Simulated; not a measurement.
Other spins and charges of HGe–PH$_{2}$, singlet at one geometry

Geometry (PBE0/def2-TZVP stationary point for this spin, not checked as a minimum):

```json
{"atom": "Ge", "x (Å)": "-0.0223", "y (Å)": "-0.0320", "z (Å)": "0.7184"}
{"atom": "P", "x (Å)": "0.0985", "y (Å)": "0.0269", "z (Å)": "-1.5802"}
{"atom": "H", "x (Å)": "0.0318", "y (Å)": "1.5606", "z (Å)": "0.7372"}
{"atom": "H", "x (Å)": "-0.8133", "y (Å)": "1.0286", "z (Å)": "-1.9817"}
{"atom": "H", "x (Å)": "-0.6412", "y (Å)": "-1.1122", "z (Å)": "-1.9714"}
```

Basis cc-pVDZ. Only valence electrons are correlated (noble-gas cores and the filled d shells of p-block atoms frozen). Prefix R: restricted or restricted open-shell reference. Active spaces: valence = (12e, 11o) chosen from the atoms' valence shells. No spin–orbit coupling is included, and no scalar relativity.

Gaps are energies of the second state less the first, at fixed atoms, for a selection of the levels run; each method lands on the state that its own search finds for that charge and spin.

Question: PBE gives 8.609 eV for removing an electron, to the doublet. Estimate what RCCSDT(Q) gives in cc-pVDZ.

Answer: RCCSDT(Q) in cc-pVDZ gives 8.480 eV, so against it PBE is off by 0.129 eV, of which a good part can be the reference's own basis and frozen-core error.

| level | gap (eV) | error (meV) |
| --- | --- | --- |
| RHF | 8.087 | -393 |
| RMP2 | 8.497 | 17 |
| RCCSD | 8.508 | 28 |
| RCCSDT | 8.481 | 1 |
| MRCISD (valence space) | 8.380 | -100 |
| r2SCAN | 8.679 | 199 |
| B3LYP | 8.694 | 214 |
| wB97M-V | 8.729 | 249 |
| RPA-PBE | 8.567 | 87 |

Triplet less singlet: 1.637 eV at RCCSDT(Q).

```csv
level,gap (eV),error (meV)
RHF,1.234,-403
RMP2,1.591,-46
CISD,1.537,-100
RCCSD,1.626,-11
RCCSD(T),1.638,1
BCCD(T),1.637,0
RCCSDT,1.634,-3
CASSCF (valence space),1.565,-72
NEVPT2 (valence space),1.624,-13
MRCISD (valence space),1.635,-2
MRCISD+Q (valence space),1.641,4
PBE,1.664,27
r2SCAN,1.519,-118
PBE0,1.609,-28
B3LYP,1.742,105
wB97M-V,1.757,120
B2PLYP,1.712,75
RPA-PBE,1.651,14
```

In so small a basis the reference is far from its limit while semilocal and hybrid functionals are nearer theirs (RPA and double hybrids share part of the reference's basis error), so the functionals' errors here hold much of the reference's basis and frozen-core error, which can add to them or hide them.

Full CI isn't at hand for all of this; RCCSDT(Q) serves as the reference, and is uncertain by the last step of the cluster series or more.

Cost: 54 timed runs behind this (inputs of 5 atoms) took 1.3 to 55 s of wall time each (median 3.9 s), on 1 to 2 threads of AMD EPYC 7R13, plus one NVIDIA H100 GPU for 13 of the runs. For example: PBE/cc-pVDZ (3 runs), 1.7 to 1.8 s each on one thread; PBE0/cc-pVDZ (4 runs), 1.3 to 3.1 s each on one thread; r2SCAN/cc-pVDZ (3 runs), 3.8 to 4.9 s each on one thread; BCCD(T)/cc-pVDZ (3 runs), 1.4 to 12 s each on one thread; wB97M-V/cc-pVDZ (3 runs), 9 to 13 s each on one thread; CCSDTQ/cc-pVDZ, 39 s on one NVIDIA H100 GPU, with 2 threads. Each time covers all that its run computed. The hosts and some GPUs were shared, so the times are rough. The program was a development build.
